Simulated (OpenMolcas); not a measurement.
**SiF2 (SMILES F[Si]F), step by step**

Aim: the energy (HF/ANO-XS-MB), then the excited states (CASSCF(18,12)/ANO-XS-VDZ), then the vertical excitations (CASPT2(18,12)/ANO-XS-VDZ) of SiF2. 

The results are computed with OpenMolcas 26.06.

## 1. The structure to begin with

The species is SiF2 (3 atoms), meant as a singlet with charge 0. As SMILES, `F[Si]F`. The coordinates come from a PBE0-D4/def2-TZVP relaxation.

Bond lengths: F1–Si2 1.602 Å, Si2–F3 1.602 Å. Angles: F1–Si2–F3 100.6°.

## 2. A single-point energy at HF/ANO-XS-MB (DKH2) (run 1)

Input file step1.inp:

```
* F2Si Hartree-Fock

&gateway
  coord
  3
  angstrom
  F        0.166300       1.246800       0.229400
  Si      -0.594900      -0.046400      -0.330100
  F        0.428600      -1.200400       0.100700
  basis=ANO-XS-MB
  group=NoSym

&seward
  relativistic=R02E00

&scf
  prorbitals=1 1
```

Started as:

```
export MOLCAS_MEM=1860
pymolcas step1.inp > step1.log
```

The log of the run:

```text
--- Start Module: gateway ---
[...]
--- Stop Module: gateway /rc=_RC_ALL_IS_WELL_ ---
--- Start Module: seward ---
[...]
      Basis functions           19
--- Stop Module: seward /rc=_RC_ALL_IS_WELL_ ---
--- Start Module: scf ---
[...]
       Convergence after   8 Iterations
[...]
::    Total SCF energy                               -488.5217893666
[...]
      Total spin, S                                     0.0000000000
[...]
      Total electronic charge=   32.000000
      Total            charge=   -0.000000
[...]
      Dipole Moment (debye):
      Origin of the operator (angstrom)=   -0.0810   -0.0063   -0.0449
                   X= -2.0513E+00               Y= -1.5997E-01               Z= -1.1382E+00           Total=  2.3514E+00
      Quadrupole Moment (debye*angstrom):
[...]
--- Stop Module: scf /rc=_RC_ALL_IS_WELL_ ---
[...]
```

Wall time 1.8 s (1 thread of Arm Neoverse V1, shared host); peak memory 0.37 GiB.

## 3. The excited states at CASSCF(18,12)/ANO-XS-VDZ (DKH2, RICD fitting, 3 states averaged) (run 2)

Input file step2.inp:

```
* F2Si CASSCF
&GATEWAY
Coord
3
angstrom
F        0.166300       1.246800       0.229400
Si      -0.594900      -0.046400      -0.330100
F        0.428600      -1.200400       0.100700
Basis=ANO-XS-MB
Group=NoSym
&SEWARD
Relativistic=R02E00
&RASSCF
FileOrb=$CurrDir/step1.ScfOrb
Spin=1
Nactel=18 0 0
Inactive=7
Ras2=12
CIRoot=3 3 1
OrbListing=Nothing
>>> COPY $Project.RunFile RUNFIL1
>>> COPY $Project.RasOrb INPORB
&GATEWAY
Coord
3
angstrom
F        0.166300       1.246800       0.229400
Si      -0.594900      -0.046400      -0.330100
F        0.428600      -1.200400       0.100700
Basis=ANO-XS-VDZ
Group=NoSym
RICD
&SEWARD
Relativistic=R02E00
>>> COPY $Project.RunFile RUNFIL2
&EXPBAS
&RASSCF
FileOrb=$Project.ExpOrb
Spin=1
Nactel=18 0 0
Inactive=7
Ras2=12
CIRoot=3 3 1
OrbListing=Nothing
OrbAppear=Compact
```

Started as:

```
export MOLCAS_MEM=1860
pymolcas step2.inp > step2.log
```

The log of the run:

```text
--- Start Module: gateway ---
[...]
--- Stop Module: gateway /rc=_RC_ALL_IS_WELL_ ---
[...]
      Basis functions           19
[...]
      Number of active orbitals                 12
[...]
      Spin quantum number                      0.0
[...]
      Active orbitals                           12
[...]
      Number of CSFs                         15730
[...]
      Number of root(s) required                 3
[...]
      Convergence after  5 iterations
[...]
      Natural orbitals and occupation numbers for root  1
      sym 1:   1.999892   1.999889   1.992660   1.986717   1.997032   1.991152   1.988470   1.995575   1.951807   0.047613
               0.027209   0.021984
      Natural orbitals and occupation numbers for root  2
      sym 1:   1.998846   1.999489   1.976675   1.969716   1.996053   1.991173   1.991757   1.991275   1.015550   1.012868
               0.022864   0.033734
      Natural orbitals and occupation numbers for root  3
      sym 1:   1.999671   1.999741   1.993992   1.988869   1.929156   1.997768   1.990047   1.051492   1.951145   1.011576
               0.051090   0.035452
[...]
::    RASSCF root number  1 Total energy:   -488.57265390
::    RASSCF root number  2 Total energy:   -488.37311947
::    RASSCF root number  3 Total energy:   -488.26900936
[...]
      Basis functions           31
[...]
      Convergence after 11 iterations
[...]
      Natural orbitals and occupation numbers for root  1
      sym 1:   1.999814   1.999807   1.986737   1.979974   1.996488   1.990887   1.988602   1.995343   1.959716   0.050654
               0.024345   0.027633
[...]
::    RASSCF root number  1 Total energy:   -488.63825336
::    RASSCF root number  2 Total energy:   -488.43072681
::    RASSCF root number  3 Total energy:   -488.33210656
[...]
      Total electronic charge=   32.000000
      Total            charge=   -0.000000
[...]
```

Run time: 57 s. Hardware: 1 thread of Arm Neoverse V1, shared host; peak memory 0.37 GiB.

The roots found:

| excited state | energy (eV) |
| --- | --- |
| 1 | 5.647 |
| 2 | 8.331 |

## 4. The vertical excitations at CASPT2(18,12)/ANO-XS-VDZ (DKH2, RICD fitting, ipea shift 0.25 Eh, pt2 variant MS, 3 states averaged) (run 3)

Input file step3.input:

```
* F2Si CASPT2
>>> EXPORT MOLCAS_PRINT=2
&GATEWAY
Coord
3
angstrom
F        0.166300       1.246800       0.229400
Si      -0.594900      -0.046400      -0.330100
F        0.428600      -1.200400       0.100700
Basis
ANO-XS-VDZ
Group
NoSym
RICD
&SEWARD
Relativistic
R02E00
&RASSCF
FileOrb
$CurrDir/step2.RasOrb
Spin
1
Nactel
18 0 0
Inactive
7
Ras2
12
CIRoot
3 3 1
OrbListing
Nothing
OrbAppear
Compact
&CASPT2
Multistate
all
Imaginary
0.2
&RASSI
NrOfJobIphs
1 all
IphNames
JOBMIX
EJob
```

Started as:

```
export MOLCAS_MEM=1860
pymolcas step3.input > step3.log
```

The log of the run:

```text
--- Start Module: gateway ---

                                              &GATEWAY

                       available to each process: 1.9 GB of memory, 1 thread

++    Symmetry information:
      ---------------------

                    Character Table for C1

                             E
                    a        1  x, y, xy, Rz, z, xz, Ry, yz, Rx, I
--

++    Basis set information:
      ----------------------

      Basis set label: F.ANO-XS...3S2P.

[... 169 lines left out ...]
      weights                                0.333 0.333 0.333
[... 59 lines left out ...]
      conf/sym  111111111111     Coeff  Weight
[... 35 lines left out ...]
      RASSCF energy for state  3                   -488.33210616
[... 180 lines left out ...]
      Von Neumann Entropy (Root   3) =  1.28545
[... 160 lines left out ...]
 Compute H0 matrices for state    1
[... 93 lines left out ...]
      Reference weight:           0.94230
[... 23 lines left out ...]
********************************************************************************
 Multi-State initialization phase begins for group   3
--------------------------------------------------------------------------------
********************************************************************************
 Compute H0 matrices for state    3
--------------------------------------------------------------------------------
--------------------------------------------------------------------------------
 H0 matrices have been computed.

********************************************************************************
  CASPT2 EQUATION SOLUTION
--------------------------------------------------------------------------------
```

Run time: 1.9 min. Hardware: 1 thread of Arm Neoverse V1, shared host.

Time ran out before the run finished.

## 5. Outcome

| quantity | value |
| --- | --- |
| run 1, HF/ANO-XS-MB: total energy | -488.52179 Eh |
| run 1, HF/ANO-XS-MB: dipole moment | 2.35 D |
| run 1, HF/ANO-XS-MB: HOMO energy | -11.68 eV |
| run 1, HF/ANO-XS-MB: LUMO energy | 0.69 eV |
| run 1, HF/ANO-XS-MB: HOMO–LUMO gap | 12.37 eV |
| run 2, CASSCF(18,12)/ANO-XS-VDZ: energy of the lowest of 3 roots | -488.63825 Eh |
| run 2, CASSCF(18,12)/ANO-XS-VDZ: dipole moment (CASSCF density) | 1.44 D |
| run 2, CASSCF(18,12)/ANO-XS-VDZ: lowest excitation energy within this active space | 5.65 eV |
| run 3, CASPT2(18,12)/ANO-XS-VDZ | no result (timeout) |

**Reading.** The orbitals (run 2, CASSCF(18,12)/ANO-XS-VDZ) are averaged over several states, so each root lies above its own optimum (it can stand above Hartree-Fock), and forces and dipoles share that bias. 1 of the 3 runs did not end normally.
